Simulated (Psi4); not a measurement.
# CH2Cl2 (dichloromethane): CCSD(T)/6-31G(d) (density fitting with cc-pvqz-jkfit, spherical functions, sweep point 5), part 2 of 2

Psi4 1.11. Earlier steps stand in the parts before.

## 3. The doublet anion

The input, ch2cl2.py:

```python
import psi4

psi4.set_memory('1600 MB')
psi4.set_num_threads(1)
psi4.set_output_file('ch2cl2.out', False)

m = psi4.geometry("""
-1 2
Cl     3.08167088    -0.63999355     0.50145772
C     -0.19103241    -0.15622366     0.11884488
Cl    -0.89614592     2.42725872    -1.86092670
H     -0.99212511    -1.84569551    -0.72582491
H     -1.00232963     0.21467289     1.96646790
units au
symmetry c1
""")

psi4.set_options({
    'basis': '6-31G*',
    'reference': 'uhf',
    'puream': True,
    'scf_type': 'df',
    'num_frozen_docc': 11,
    'df_basis_scf': 'cc-pvqz-jkfit',
    'maxiter': 100,
})

e = psi4.energy("ccsd(t)")
print(f'total energy {e:.8f} hartree = {e * 27.211386:.5f} eV')
```

On the command line:

```bash
$ python ch2cl2.py
```

ch2cl2.out:

```text
Psi4 1.11 release

   => Loading Basis Set <=

    Name: 6-31G*
    Role: ORBITAL
    Keyword: BASIS

         ---------------------------------------------------------
                                   SCF
                              UHF Reference
                        1 Threads,   1525 MiB Core
         ---------------------------------------------------------

  ==> Geometry <==

    Molecular point group: c1
    Full point group: C1

    Geometry (in Bohr), charge = -1, multiplicity = 2:

       Center              X                  Y                   Z               Mass
    ------------   -----------------  -----------------  -----------------  -----------------
         CL           2.222588480513    -1.342528222829     1.035832798126    34.968852682000
         C           -1.050114809487    -0.858758332829     0.653219958126    12.000000000000
         CL          -1.755228319487     1.724724047171    -1.326551621874    34.968852682000
         H           -1.851207509487    -2.548230182829    -0.191449831874     1.007825032230
         H           -1.861412029487    -0.487861782829     2.500842978126     1.007825032230

  Running in c1 symmetry.

  Rotational constants: A =      1.09208  B =      0.11056  C =      0.10237 [cm^-1]
  Rotational constants: A =  32739.87409  B =   3314.36717  C =   3068.97123 [MHz]
  Nuclear repulsion =  134.840211887905980

  Charge       = -1
  Multiplicity = 2
  Electrons    = 43
  Nalpha       = 22
  Nbeta        = 21

  ==> Algorithm <==

  SCF Algorithm Type is DF.
  DIIS enabled.
  MOM disabled.
  Fractional occupation disabled.
  Guess Type is SAD.
  Energy threshold   = 1.00e-08
  Density threshold  = 1.00e-08
  Integral threshold = 1.00e-12

  ==> Primary Basis <==

  Basis Set: 6-31G*
    Blend: 6-31G*
    Number of shells: 26
    Number of basis functions: 54
    Number of Cartesian functions: 57
    Spherical Harmonics?: true
    Max angular momentum: 2

   => Loading Basis Set <=

    Name: CC-PVQZ-JKFIT
    Role: JKFIT
    Keyword: DF_BASIS_SCF

  ==> Integral Setup <==

  DFHelper Memory: AOs need 0.013 GiB; user supplied 1.118 GiB.
  SCF_SUBTYPE=INCORE selected. In-core MEM_DF algorithm will be used.
  Using in-core AOs.

  ==> MemDFJK: Density-Fitted J/K Matrices <==

    J tasked:                   Yes
    K tasked:                   Yes
    wK tasked:                   No
    Memory [MiB]:              1144
    Algorithm:                 Core
    Schwarz Cutoff:           1E-12
    Mask sparsity (%):       1.8519
    Fitting Condition:        1E-10

   => Auxiliary Basis Set <=

  Basis Set: CC-PVQZ-JKFIT
    Blend: CC-PVQZ-JKFIT
    Number of shells: 134
    Number of basis functions: 504
    Number of Cartesian functions: 656
    Spherical Harmonics?: true
    Max angular momentum: 5

  Minimum eigenvalue in the overlap matrix is 1.6395311738E-02.
  Reciprocal condition number of the overlap matrix is 3.7335754135E-03.
    Using symmetric orthogonalization.

  ==> Pre-Iterations <==

  SCF Guess: Superposition of Atomic Densities via on-the-fly atomic UHF (no occupation information).

   -------------------------
    Irrep   Nso     Nmo
   -------------------------
     A         54      54
   -------------------------
    Total      54      54
   -------------------------

  ==> Iterations <==

                           Total Energy        Delta E     RMS |[F,P]|

   @DF-UHF iter SAD:  -957.73022357279183   -9.57730e+02   0.00000e+00
   @DF-UHF iter   1:  -957.81075059402963   -8.05270e-02   4.77667e-03 DIIS/ADIIS
   @DF-UHF iter   2:  -957.85481769353817   -4.40671e-02   1.77109e-03 DIIS/ADIIS
   @DF-UHF iter   3:  -957.85991459333638   -5.09690e-03   4.62667e-04 DIIS/ADIIS
   @DF-UHF iter   4:  -957.86050765888251   -5.93066e-04   1.82862e-04 DIIS/ADIIS
   @DF-UHF iter   5:  -957.86059741685438   -8.97580e-05   5.85073e-05 DIIS
   @DF-UHF iter   6:  -957.86061433060900   -1.69138e-05   2.44651e-05 DIIS
   @DF-UHF iter   7:  -957.86061810789954   -3.77729e-06   8.54338e-06 DIIS
   @DF-UHF iter   8:  -957.86061855605067   -4.48151e-07   2.18740e-06 DIIS
   @DF-UHF iter   9:  -957.86061858427672   -2.82261e-08   5.85896e-07 DIIS
   @DF-UHF iter  10:  -957.86061858632797   -2.05125e-09   2.18692e-07 DIIS
   @DF-UHF iter  11:  -957.86061858666164   -3.33671e-10   9.86835e-08 DIIS
   @DF-UHF iter  12:  -957.86061858675055   -8.89031e-11   3.24406e-08 DIIS
   @DF-UHF iter  13:  -957.86061858676010   -9.54969e-12   8.54646e-09 DIIS
  Energy and wave function converged.

  ==> Post-Iterations <==

   @Spin Contamination Metric:   1.471672284E-02
   @S^2 Expected:                7.500000000E-01
   @S^2 Observed:                7.647167228E-01
   @S   Expected:                5.000000000E-01
   @S   Observed:                5.000000000E-01

    Orbital Energies [Eh]
    ---------------------

    Alpha Occupied:

       1A   -104.569198     2A   -104.569183     3A    -11.067161
       4A    -10.308023     5A    -10.308014     6A     -7.779040
       7A     -7.779030     8A     -7.772884     9A     -7.772880
      10A     -7.772703    11A     -7.772695    12A     -0.957475
      13A     -0.853182    14A     -0.666013    15A     -0.436015
      16A     -0.402985    17A     -0.348697    18A     -0.231557
      19A     -0.230709    20A     -0.208988    21A     -0.205481
      22A      0.081278

    Alpha Virtual:

      23A      0.425979    24A      0.442856    25A      0.463943
      26A      0.752804    27A      0.801083    28A      0.823723
      29A      0.827378    30A      0.839038    31A      0.868572
[... 7 lines of this table left out ...]
      53A      2.725906    54A      2.767606

    Beta Occupied:

[... 16 lines left out ...]
    Final Occupation by Irrep:
[... 6 lines left out ...]
  @DF-UHF Final Energy:  -957.86061858676010
[... 3 lines left out ...]
    Nuclear Repulsion Energy =            134.8402118879059799
    One-Electron Energy =               -1601.7780864009280322
    Two-Electron Energy =                 509.0772559262619552
    Total Energy =                       -957.8606185867600971
[... 23 lines left out ...]
 Dipole X            :          1.6065511           -2.0681857           -0.4616345
 Dipole Y            :          1.3137410           -1.6913129           -0.3775719
 Dipole Z            :         -0.9992890            1.2864929            0.2872039
[... 20 lines left out ...]
 OEINTS: Overlap, kinetic, potential, dipole, and quadrupole integrals
[... 85 lines left out ...]
	Frozen core energy     =  -1020.45134446235681
[... 7 lines left out ...]
	Size of irrep 0 of <Ab|Cd> integrals:      1.115 (MW) /      8.921 (MB)
	Total:                                     1.115 (MW) /      8.921 (MB)

	Size of irrep 0 of <IA|BC> integrals:      0.360 (MW) /      2.884 (MB)
	Total:                                     0.360 (MW) /      2.884 (MB)

	Size of irrep 0 of <ia|bc> integrals:      0.359 (MW) /      2.875 (MB)
	Total:                                     0.359 (MW) /      2.875 (MB)

	Size of irrep 0 of <Ia|Bc> integrals:      0.383 (MW) /      3.067 (MB)
	Total:                                     0.383 (MW) /      3.067 (MB)

	Size of irrep 0 of <iA|bC> integrals:      0.338 (MW) /      2.703 (MB)
	Total:                                     0.338 (MW) /      2.703 (MB)

	Size of irrep 0 of tIjAb amplitudes:       0.116 (MW) /      0.929 (MB)
	Total:                                     0.116 (MW) /      0.929 (MB)

	Nuclear Rep. energy          =    134.84021188790598
	SCF energy                   =   -957.86061858676010
	One-electron energy          =   -135.75422163310117
	Two-electron (AA) energy     =     15.44626177507024
	Two-electron (BB) energy     =     12.48819888364474
	Two-electron (AB) energy     =     35.57024888216064
	Two-electron energy          =     63.50470954087563
	Reference energy             =   -957.86064466667642

	total time  =          1 seconds =       0.02 minutes
            **************************
            *                        *
            *        CCENERGY        *
            *                        *
            **************************

    Nuclear Rep. energy (wfn)     =  134.840211887905980
    SCF energy          (wfn)     = -957.860618586760097
    Reference energy    (file100) = -957.860644666676421

    Input parameters:
    -----------------
    Wave function   =     CCSD_T
    Reference wfn   =     UHF
    Brueckner       =     No
    Memory (Mbytes) =     1600.0
    Maxiter         =    100
    R_Convergence   =     1.0e-07
    E_Convergence   =     1.0e-06
    Restart         =     Yes
    DIIS            =     Yes
    AO Basis        =     NONE
    ABCD            =     NEW
    Cache Level     =     2
    Cache Type      =     LRU
    Print Level     =     1
    Num. of threads =     1
    # Amps to Print =     10
    Print MP2 Amps? =     No
    Analyze T2 Amps =     No
    Print Pair Ener =     No
    Local CC        =     No
    SCS-MP2         =     False
    SCSN-MP2        =     False
    SCS-CCSD        =     False

MP2 correlation energy -0.3953321302332091
                Solving CC Amplitude Equations
                ------------------------------
  Iter             Energy              RMS        T1Diag      D1Diag    New D1Diag    D2Diag
  ----     ---------------------    ---------   ----------  ----------  ----------   --------
     0        -0.395332130233209    0.000e+00    0.000000    0.000000    0.000000    0.000000
     1        -0.417142802106847    6.911e-02    0.010391    0.000000    0.000000    0.000000
     2        -0.426491575302034    2.144e-02    0.011884    0.000000    0.000000    0.000000
[... 13 lines of this table left out ...]
    16        -0.428525913465800    6.685e-08    0.018398    0.000000    0.000000    0.000000

    Iterations converged.

    Largest TIA Amplitudes:
             10   1        -0.0577385107
              5   0         0.0355187921
              5  13         0.0121666345
              1   0        -0.0076165839
             10   3         0.0074581679
              8   0        -0.0069867855
              5  24        -0.0068931810
              5  10        -0.0066561531
              8  10         0.0064449482
              9   2         0.0056941214

    Largest Tia Amplitudes:
              4   2         0.0133533337
              9   1         0.0127295213
              5  25        -0.0110340558
              4  24        -0.0102437776
              3  17         0.0099249509
              4  16         0.0085602495
              5   1         0.0083075659
              5  14         0.0081505872
              3   3         0.0078109817
              4   8        -0.0062138272

    Largest TIJAB Amplitudes:
     10   5   6   0        -0.0197042387
     10   3  11   2        -0.0175912229
     10   6   5   0        -0.0159896467
      9   5  12   0         0.0151641349
      8   7  19  18        -0.0146062463
     10   5  23   0         0.0123978418
     10   8  10   6         0.0122042740
      7   5  14   0         0.0120619288
      9   8  20  19         0.0117848882
      7   6  20  19         0.0116392817

    Largest Tijab Amplitudes:
      8   5  12   1        -0.0151473269
      5   4   2   1         0.0144254882
      9   6  20  18        -0.0143936008
      6   5  15   1         0.0115994841
      8   4  12   2        -0.0114447836
      9   8  21  20        -0.0109481704
      8   7  20  18        -0.0105949443
      7   6  21  20         0.0105890165
      9   8  19  18         0.0103605127
      9   6  21  19         0.0092005740

    Largest TIjAb Amplitudes:
      5   5   0   1        -0.0426258958
      3   3   2   3        -0.0325082815
     10   7   0   1        -0.0245269328
      5   4   0   2        -0.0229176420
     10   3   2   2        -0.0218872108
      7   6   7   7        -0.0204943848
      3   3  15  17        -0.0204347569
      7   6   9  10        -0.0199304277
      4   4   1   2        -0.0191087474
     10   5   0   2         0.0190229638

    SCF energy       (wfn)                    = -957.860618586760097
    Reference energy (file100)                = -957.860644666676421

    Opposite-spin MP2 correlation energy      =   -0.288952436076048
    Same-spin MP2 correlation energy          =   -0.106379694157161
    Singles MP2 correlation energy            =   -0.000000000000000
    MP2 correlation energy                    =   -0.395332130233209
      * MP2 total energy                      = -958.255976796909636

    Opposite-spin CCSD correlation energy     =   -0.327767955332079
    Same-spin CCSD correlation energy         =   -0.100757958133721
    Singles CCSD correlation energy           =    0.000000000000000
    CCSD correlation energy                   =   -0.428525913465800
      * CCSD total energy                     = -958.289170580142240

            **************************
            *                        *
            *        CCTRIPLES       *
            *                        *
            **************************

    Wave function   =    CCSD_T
    Reference wfn   =      UHF

    Nuclear Rep. energy (wfn)                =  134.840211887905980
    SCF energy          (wfn)                = -957.860618586760097
    Reference energy    (file100)            = -957.860644666676421
    CCSD energy         (file100)            =   -0.428525913465800
    Total CCSD energy   (file100)            = -958.289170580142240

    Number of ijk index combinations:
    Spin Case AAA:                                 165
    Spin Case BBB:                                 120
    Spin Case AAB:                                 550
    Spin Case ABB:                                 495
    AAA (T) energy                             =   -0.000387651746275
    BBB (T) energy                             =   -0.000265846255834
    AAB (T) energy                             =   -0.005890441511452
    ABB (T) energy                             =   -0.005149193873161
    (T) energy                                   =   -0.011693133386722
      * CCSD(T) total energy                     = -958.300863713528997
```

On the terminal:

```text
total energy -958.30086371 hartree = -26076.69471 eV
```

Run time: 17 s. Hardware: 1 thread of Intel Xeon at 2.70GHz, shared host; peak memory 0.24 GiB.

## 4. Outcome

This closing draws on all 2 parts.

Level: CCSD(T)/6-31G* (density fitting with cc-pvqz-jkfit, spherical functions, sweep point 5), 11 core orbitals frozen.

| quantity | value |
| --- | --- |
| singlet CH2Cl2: total energy | -958.41435 Eh |
| singlet CH2Cl2: HOMO energy (Hartree–Fock orbitals) | -12.15 eV |
| singlet CH2Cl2: LUMO energy (Hartree–Fock orbitals) | 4.23 eV |
| singlet CH2Cl2: HOMO–LUMO gap (Hartree–Fock orbitals) | 16.38 eV |
| singlet CH2Cl2: correlation energy (11 core orbitals frozen) | -433.0 mEh |
| singlet CH2Cl2: (T) correction | -11.24 mEh |
| singlet CH2Cl2: T1 diagnostic | 0.008 |
| doublet anion: total energy | -958.30086 Eh |
| doublet anion: HOMO energy (Hartree–Fock orbitals) (highest over α and β) | 2.21 eV |
| doublet anion: LUMO energy (Hartree–Fock orbitals) (lowest over α and β) | 11.18 eV |
| doublet anion: correlation energy (11 core orbitals frozen) | -440.2 mEh |
| doublet anion: (T) correction | -11.69 mEh |
| doublet anion: ⟨S²⟩ of the reference determinant | 0.765 |
| doublet anion: T1 diagnostic | 0.018 |
| vertical electron affinity (to the doublet anion) | -3.088 eV |

What this shows: The anion lies 3.09 eV (298 kJ/mol) above the neutral: the electron isn't bound at this level, and such a value depends on the basis. Without diffuse functions anions come out too high. The triples (singlet CH2Cl2) make up 2.6 % of the correlation energy. The triples (doublet anion) make up 2.7 % of the correlation energy. The HOMO (doublet anion) lies at positive energy, 2.21 eV: the electron is unbound at this level or held by a compact basis; values depend on the basis.
